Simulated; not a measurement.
Input (CCSD(T)/aug-cc-pVDZ):

Input:
```yaml
crystal:
  periodic: [false, false, false]
  atoms:
    - {symbol: N, position_ang: [0.01342490, -0.00536040, -0.32055228]}
    - {symbol: O, position_ang: [1.05220958, 0.29165239, 0.17971679]}
    - {symbol: O, position_ang: [-1.06395637, -0.28696204, 0.10076646]}
basis:
  gaussian:
    orbitals: aug-cc-pVDZ
magnetization: {spin_polarized: true, initial_magnetization: 1}
correlation: {method: ccsd_t, electrons: outside_noble_gas}
output: {forces: true}
```

End of the output:

```
mean field evaluation 2: about -5550.4031 eV, gradient 2.6e1 eV
mean field evaluation 4: about -5552.8854 eV, gradient 2.6e0 eV
mean field evaluation 8: about -5552.9376 eV, gradient 1.6e-1 eV
mean field evaluation 16: about -5552.9245 eV, gradient 7.3e-1 eV
mean field evaluation 32: about -5552.9385 eV, gradient 7.1e-6 eV
mean field evaluation 64: about -5550.7825 eV, gradient 1.4e0 eV
mean field evaluation 96: about -5549.6961 eV, gradient 3.0e-1 eV
mean field evaluation 128: about -5549.2612 eV, gradient 5.0e-2 eV
mean field evaluation 160: about -5549.3413 eV, gradient 5.6e-4 eV
mean field evaluation 192: about -5549.2409 eV, gradient 8.3e-1 eV
mean field -5552.93852882 eV, -204.0667270172 hartree, gradient 2.7e-6 eV, S^2 0.769906; 8 other end points of the search recorded, 0 dependent functions left out
determinant -5552.93852882 eV, -204.0667270172 hartree, with singles and doubles -5568.10050341 eV, -204.6239193064 hartree
determinant -5550.82599008 eV, -203.9890926503 hartree, with singles and doubles -5564.55007207 eV, -204.4934433611 hartree
determinant -5550.00773140 eV, -203.9590221984 hartree, with singles and doubles -5565.13137923 eV, -204.5148060052 hartree
determinant -5549.69771969 eV, -203.9476294785 hartree, with singles and doubles -5563.02405225 eV, -204.4373631669 hartree
3 core orbitals not correlated
reference -5552.93852882 eV, -204.0667270172 hartree; 9, 8 occupied and 57, 58 virtual orbitals, 670 factors
densities: 0.43 GiB planned
second order -15.40728172 eV of doubles, -0.00000000 eV of singles
coupled cluster: 0.33 GiB planned
cycle   1  -15.13466784 eV  change   -4.0e-1 eV  update   2.7e-2
cycle   2  -15.16686313 eV  change   -3.2e-2 eV  update   6.9e-3
cycle   3  -15.16751821 eV  change   -6.6e-4 eV  update   4.2e-3
cycle   4  -15.16995543 eV  change   -2.4e-3 eV  update   1.3e-3
cycle   5  -15.16995016 eV  change    5.3e-6 eV  update   6.5e-4
cycle   6  -15.17048088 eV  change   -5.3e-4 eV  update   2.3e-4
cycle   7  -15.17040112 eV  change    8.0e-5 eV  update   7.9e-5
cycle   8  -15.17045339 eV  change   -5.2e-5 eV  update   2.5e-5
cycle   9  -15.17043948 eV  change    1.4e-5 eV  update   1.0e-5
cycle  10  -15.17044538 eV  change   -5.9e-6 eV  update   3.8e-6
cycle  11  -15.17044507 eV  change    3.1e-7 eV  update   1.7e-6
cycle  12  -15.17044656 eV  change   -1.5e-6 eV  update   5.9e-7
cycle  13  -15.17044629 eV  change    2.7e-7 eV  update   2.3e-7
cycle  14  -15.17044632 eV  change   -3.0e-8 eV  update   8.8e-8
cycle  15  -15.17044633 eV  change   -1.4e-8 eV  update   4.0e-8
coupled cluster: 0.33 GiB planned
perturbative correction -0.74522213 eV, -0.0273864080 hartree
the calculation of the forces begins
densities: 0.62 GiB planned
the multipliers restart with 30 DIIS vectors
Total energy: -5568.85419728 eV, -204.6516170450 hartree
Atom 0 at     0.013425    -0.005360    -0.320552 Å, force     0.050719    -0.020253    -1.211115 eV/Å
Atom 1 at     1.052210     0.291652     0.179717 Å, force     1.450299     0.413610     0.660612 eV/Å
Atom 2 at    -1.063956    -0.286962     0.100766 Å, force    -1.501019    -0.393357     0.550503 eV/Å
Dipole moment:     0.002946    -0.001176    -0.070353 e Å
```

It need not be the lowest isomer of its formula.
